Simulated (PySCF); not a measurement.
Job file and geometry (Å, from GFN2-xTB, normal-mode sample at 1000 K) of an NMR shielding run on C₄H₇OP, PySCF 2.14.0, density-fitted response routines, GIAO PBE0/pcSseg-1 NMR shielding, non-relativistic, gas phase; density fitting, a coarse starting grid and PySCF grid level 2 are the driver's defaults:

```
$ OMP_NUM_THREADS=1 python probes_run.py task.json out

{"job": {"kind": "nmr", "xc": "PBE0", "basis": "pcSseg-1"}, "charge": 0, "multiplicity": 1}
C      1.692227     1.702183    -0.972078
C      1.131152     1.165034     0.100091
P      0.109212    -0.075540     0.891023
C     -1.534451     0.705131     0.423034
C      0.379900    -1.752008     0.110630
O      0.425488    -0.093784     2.371892
H      2.721224     2.202585    -1.196100
H     -1.150409     1.681273    -0.789640
H     -1.932887     1.348487     1.529954
H     -2.244785    -0.521183    -0.011352
H     -0.505269    -1.619018    -0.799357
H      0.047884    -2.471545     1.058883
H      1.582485    -1.704147    -0.377443
```

**Question.** What does the program print?

**Answer.** 
```
coarse grid: 11400 points
cycle   1  E = -572.2269481185  dE =  1.795e-01  |g| = 9.469e-01  |ddm| = 3.150e+00
cycle   2  E = -569.8139214275  dE =  2.413e+00  |g| = 3.078e+00  |ddm| = 4.777e+00
cycle   3  E = -572.3866402997  dE = -2.573e+00  |g| = 3.138e-01  |ddm| = 4.278e+00
cycle   4  E = -572.3883881510  dE = -1.748e-03  |g| = 3.261e-01  |ddm| = 6.494e-01
cycle   5  E = -572.4090966137  dE = -2.071e-02  |g| = 1.747e-01  |ddm| = 3.025e-01
cycle   6  E = -572.4167355441  dE = -7.639e-03  |g| = 2.346e-02  |ddm| = 1.307e-01
cycle   7  E = -572.4168801769  dE = -1.446e-04  |g| = 7.252e-03  |ddm| = 2.992e-02
cycle   8  E = -572.4168923645  dE = -1.219e-05  |g| = 2.884e-03  |ddm| = 7.984e-03
cycle   9  E = -572.4168946454  dE = -2.281e-06  |g| = 6.013e-04  |ddm| = 3.449e-03
final grid: 105576 points
cycle  10  E = -572.4673659427  dE = -5.687e-06  |g| = 9.893e-03  |ddm| = 1.984e-02
cycle  11  E = -572.4673066044  dE =  5.934e-05  |g| = 1.918e-02  |ddm| = 2.760e-02
cycle  12  E = -572.4673877254  dE = -8.112e-05  |g| = 2.129e-03  |ddm| = 1.972e-02
cycle  13  E = -572.4673886548  dE = -9.293e-07  |g| = 5.428e-04  |ddm| = 2.094e-03
cycle  14  E = -572.4673887124  dE = -5.761e-08  |g| = 2.824e-04  |ddm| = 5.303e-04
cycle  15  E = -572.4673887316  dE = -1.924e-08  |g| = 8.638e-05  |ddm| = 2.291e-04
cycle  16  E = -572.4673887336  dE = -1.969e-09  |g| = 1.491e-05  |ddm| = 9.550e-05
cycle  17  E = -572.4673887337  dE = -5.957e-11  |g| = 5.338e-06  |ddm| = 2.152e-05
converged SCF energy = -572.4673887337

GIAO shielding tensors (ppm)
atom      isotropic    diamagn.    paramagn.     s11        s22        s33       span
  0 C       57.689     261.943    -204.253    -61.602     32.011    202.659    264.262
  1 C       35.813     273.019    -237.206   -126.683    -42.060    276.183    402.865
  2 P      290.976     964.521    -673.545    181.846    232.588    458.494    276.648
  3 C       53.581     259.487    -205.906      2.396     65.961     92.385     89.989
  4 C      118.463     260.909    -142.446    100.923    110.483    143.983     43.060
  5 O      169.985     391.761    -221.776     23.481    215.485    270.990    247.509
  6 H       24.464      26.405      -1.941     19.280     22.563     31.548     12.268
  7 H       19.649      23.313      -3.663     16.126     21.033     21.790      5.665
  8 H       22.103      23.922      -1.819     20.547     21.715     24.046      3.499
  9 H       22.160      24.213      -2.053     20.115     21.135     25.230      5.115
 10 H       25.243      28.762      -3.519     22.441     25.485     27.802      5.361
 11 H       25.062      26.068      -1.005     22.696     23.990     28.501      5.804
 12 H       23.816      26.036      -2.219     21.105     23.247     27.097      5.991
```

The geometry is no minimum: GFN2-xTB, normal-mode sample at 1000 K.

Size and cost of the density-fitted run: 144 basis functions, 17 s wall time on 1 thread of an Arm Neoverse V1, shared host; peak memory 0.7 GiB.
